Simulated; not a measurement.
Basis-set extrapolation for C3H8O2, SMILES `COCCO` (PBE0-D4/def2-TZVP geometry, frozen core, the Gaussian-basis code of the program). Multiplicity 1, RHF reference.

```
                      def2-TZVPP   def2-QZVPP
                 HF  -268.071396  -268.084235
    MP2 correlation    -1.002470    -1.074562
CCSD(T) correlation    -1.079782      not run
```

Energies in hartree. Use E(X) = E(∞) + A·exp(−7.88·√X) for Hartree–Fock and E(X) = E(∞) + B·X^(−2.97) for correlation, with X = 3 and 4, and add CCSD(T) minus MP2 of the smaller set to the MP2 limit.

Task: What is the CCSD(T) energy at the basis-set limit?

Result: HF limit: -268.084235 + (-0.012839) × 0.13774 = -268.08600. MP2 limit: -1.074562 + (-0.072092) × 0.74074 = -1.12796. Higher-order term: -1.079782 − (-1.002470) = -0.07731. Total: -269.29127 hartree, 3.81 eV below CCSD(T)/def2-TZVPP.

Wall-clock times of runs on this molecule (13 atoms): PBE0-D4/def2-TZVPP single point, 1 s; PBE0-D4/def2-TZVP vibrational analysis, 60 s. They ran on 4 threads of AMD EPYC 9R45. The hosts were shared with other jobs. The program was a development build.
